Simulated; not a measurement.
# Molecular dynamics of C$_{2}$H$_{4}$Cl$_{2}$

input.yaml

```yaml
crystal:
  periodic: [false, false, false]
  atoms:
    - { symbol: Cl, position_ang: [-1.637713, -0.906489, 1.312136] }
    - { symbol: C, position_ang: [-0.322041, 0.464682, -0.518527] }
    - { symbol: Cl, position_ang: [-0.842149, -0.107351, -2.007155] }
    - { symbol: H, position_ang: [-0.920085, 1.281514, -0.108379] }
    - { symbol: C, position_ang: [0.832696, -0.026041, 0.117545] }
    - { symbol: H, position_ang: [1.313355, 0.667998, 0.816387] }
    - { symbol: H, position_ang: [1.4916, -0.675974, -0.464986] }
    - { symbol: H, position_ang: [0.084336, -0.698341, 0.85298] }
basis:
  gaussian: { orbitals: def2-SVP }
hamiltonian:
  xc: pbe0
  dispersion: d4
md:
  timestep: 0.5
  n_steps: 200
  ensemble: nve
  temperature: 300.0
  initial_velocities: maxwell_boltzmann
  seed: 9507
```

Launched with:

```bash
$ dft run input.yaml --threads 2 --pin off --max-ram 3072MiB --backend cpu --events-out ev --progress --plain --runs-dir out
```

It starts at the highest image of a converged band. Of that band: Neighbouring images differ by up to 1.5 eV, so the band resolves the path poorly. A vibrational analysis at the climbing image gives one clearly imaginary mode, 1413i cm⁻¹: a first-order saddle point.

Output, in part (step lines, the closing report, with atoms numbered from 0):

```
md step     0: t =     0.00 fs  T =   300.0 K  F+E_penalty+E_count = -27162.08405112 eV  E_kin = 0.232668 eV  conserved = -27161.85138312 eV  (29 SCF iters)
md step     1: t =     0.50 fs  T =   289.7 K  F+E_penalty+E_count = -27162.07589686 eV  E_kin = 0.224686 eV  conserved = -27161.85121053 eV  (34 SCF iters)
md step     2: t =     1.00 fs  T =   262.5 K  F+E_penalty+E_count = -27162.05435469 eV  E_kin = 0.203547 eV  conserved = -27161.85080720 eV  (35 SCF iters)
md step     3: t =     1.50 fs  T =   226.1 K  F+E_penalty+E_count = -27162.02567322 eV  E_kin = 0.175358 eV  conserved = -27161.85031501 eV  (35 SCF iters)
md step     4: t =     2.00 fs  T =   190.4 K  F+E_penalty+E_count = -27161.99754009 eV  E_kin = 0.147650 eV  conserved = -27161.84989007 eV  (28 SCF iters)
md step     5: t =     2.50 fs  T =   163.7 K  F+E_penalty+E_count = -27161.97662455 eV  E_kin = 0.126969 eV  conserved = -27161.84965572 eV  (27 SCF iters)
md step     6: t =     3.00 fs  T =   150.8 K  F+E_penalty+E_count = -27161.96663231 eV  E_kin = 0.116970 eV  conserved = -27161.84966276 eV  (28 SCF iters)
md step     7: t =     3.50 fs  T =   151.6 K  F+E_penalty+E_count = -27161.96748525 eV  E_kin = 0.117606 eV  conserved = -27161.84987961 eV  (28 SCF iters)
[... lines left out ...]
Total energy: -27162.75052388 eV, -998.2126701789 hartree
Atom 0 at    -2.210280    -1.292385     1.688486 Å, force     2.307381     2.847433    -2.230028 eV/Å
Atom 1 at     0.402454     0.964114    -1.111516 Å, force    -0.015613     0.023442     0.502817 eV/Å
Atom 2 at    -0.782051    -0.106646    -1.874802 Å, force     0.481723     0.722549     0.374715 eV/Å
Atom 3 at     0.094044     2.044883    -1.028894 Å, force     0.171842    -1.108048    -0.168931 eV/Å
Atom 4 at     1.538688     0.463572    -0.599268 Å, force     0.368712     1.186117    -0.822003 eV/Å
Atom 5 at     2.360515     1.100397    -0.208991 Å, force    -0.792088     0.019393     0.068039 eV/Å
Atom 6 at     1.873595    -0.535457    -0.820383 Å, force    -0.237343    -0.817951     0.125200 eV/Å
Atom 7 at    -1.381316    -0.273110     0.871041 Å, force    -2.284613    -2.872935     2.150192 eV/Å
Dipole moment:     0.472709     0.415638    -0.155090 e Å
```

The steps, from the saved trajectory:

```csv
time (fs),T (K),potential energy less start (eV),conserved less start (meV/atom)
0.0,300,0.000,0.00
3.0,151,0.117,0.22
6.0,168,0.103,0.06
9.0,132,0.132,0.16
12.0,170,0.102,0.14
15.0,164,0.106,0.09
18.0,75,0.176,0.21
21.0,181,0.092,0.05
24.0,261,0.032,0.24
27.0,801,-0.388,0.04
30.0,578,-0.215,0.04
33.0,1315,-0.794,-0.85
36.0,812,-0.396,0.19
39.0,853,-0.427,0.30
42.0,1635,-1.044,-1.12
45.0,1209,-0.708,-0.30
48.0,1530,-0.954,0.03
51.0,1212,-0.705,0.26
54.0,1938,-1.275,-0.59
57.0,1188,-0.681,0.95
60.0,1838,-1.194,-0.13
63.0,1173,-0.675,0.26
66.0,1788,-1.155,-0.13
69.0,1326,-0.788,1.00
72.0,2136,-1.430,-0.68
75.0,1127,-0.638,0.38
78.0,1713,-1.097,-0.10
81.0,1288,-0.761,0.70
84.0,2075,-1.383,-0.84
87.0,1192,-0.689,0.36
90.0,1768,-1.139,-0.10
93.0,1263,-0.743,0.57
96.0,1941,-1.279,-0.82
99.0,1156,-0.661,0.31
```

All steps were run. The conserved energy stayed within 1.3 meV per atom of its start (net change 0.31 meV per atom), so the integration is sound. The system heated up, since it started high on the potential surface and ran downhill. A run of 0.1 ps of so small a system gives no equilibrium averages. The orbitals stay closed-shell, which can raise the energy where a bond breaks towards radicals; this wasn't checked here.

The step under study would form Cl1–H8 and break Cl1–C2, C5–H8. These pairs go: Cl1–H8 1.79 → 1.55 Å, Cl1–C2 2.64 → 4.45 Å, C5–H8 1.25 → 3.35 Å. In the last frame they stand as after the step (other bonds may differ from the relaxed reactants and products). It ends as C2H3Cl + ClH. Pairs count as bonded within 1.25 times the sum of covalent radii (0.12 Å more for H–H).

Last frame:

```xyz
8
Properties=species:S:1:pos:R:3
Cl -2.210 -1.292 1.688
C 0.403 0.964 -1.111
Cl -0.782 -0.107 -1.875
H 0.094 2.045 -1.029
C 1.539 0.464 -0.599
H 2.361 1.100 -0.209
H 1.874 -0.535 -0.820
H -1.381 -0.273 0.871
```

The run took 5.5 min on 2 threads of Arm Neoverse V1 (shared host), peak memory 0.16 GiB.
